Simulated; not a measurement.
One arrangement of a pair

The pair of HCl (SMILES Cl, atoms 1–2) and OCS (SMILES O=C=S, atoms 3–5), both closed shells, in one local arrangement (a lower one may exist), relaxed at PBE0-D4/def2-TZVP:

```
5
angstrom
Cl -0.1435 -0.0754 -2.9350
H 0.1375 0.2467 -1.7265
O 0.3702 0.4681 0.4371
C 0.0392 -0.0039 1.4385
S -0.4035 -0.6354 2.7860
```

Basis: def2-TZVPPD, with def2-QZVPPD for the basis limit; cores frozen in the correlated methods. B3LYP uses VWN-RPA correlation. Extrapolation: Hartree–Fock as exp(−7.88 √X), correlation as X^−2.97. Interaction energies count from these two fragments, frozen as in the pair, with the counterpoise correction; negative means bound.

**Question.** What is the interaction energy by CCSD(T) at an estimated basis limit (MP2 extrapolated from triple and quadruple zeta, plus CCSD(T) − MP2 in triple zeta)? (To be estimated.)

**Answer.** By the calculation: -1.90 kcal/mol. Hartree–Fock alone gives -0.72 kcal/mol at the basis limit. It counts from the two fragments frozen as in the pair.

The same quantity by other methods in triple zeta, and each one's difference from that estimate:
| method | E_int (kcal/mol) | difference |
| --- | --- | --- |
| PBE-D4 | -2.03 | -0.13 |
| revPBE-D4 | -1.65 | 0.25 |
| BLYP-D4 | -1.88 | 0.02 |
| r2SCAN-D4 | -1.75 | 0.15 |
| B97M-V | -1.85 | 0.05 |
| PBE0-D4 | -1.94 | -0.04 |
| B3LYP-D4 | -2.00 | -0.10 |
| HSE06-D4 | -1.95 | -0.05 |
| wB97X-V | -1.71 | 0.19 |
| wB97M-V | -1.70 | 0.20 |
| B2PLYP | -1.53 | 0.37 |
| HF | -0.70 | 1.20 |
| MP2 | -1.83 | 0.08 |
| CCSD | -1.45 | 0.45 |
| CCSD(T) | -1.68 | 0.22 |
Differences are method less estimate.

**Question.** Which atoms make the shortest contact between the fragments?

**Answer.** H2 and O3, 2.19 Å apart.

Basis-set superposition shift (counterpoise-corrected less uncorrected): CCSD(T) 0.45; MP2 0.44; HF 0.05; PBE0-D4 0.07; wB97M-V 0.05 kcal/mol.

The T1 diagnostic stays at or below 0.021.

For scale, one of the runs: CCSD(T)/def2-TZVPPD, 196 basis functions, launched by `dft run in.yaml --threads 2 --pin off --events-out ev --progress --plain --max-ram 5222MiB`. Hardware: 2 CPU threads of an Arm Neoverse V1, shared host. Wall time 72 s; peak host memory 2.2 GiB.
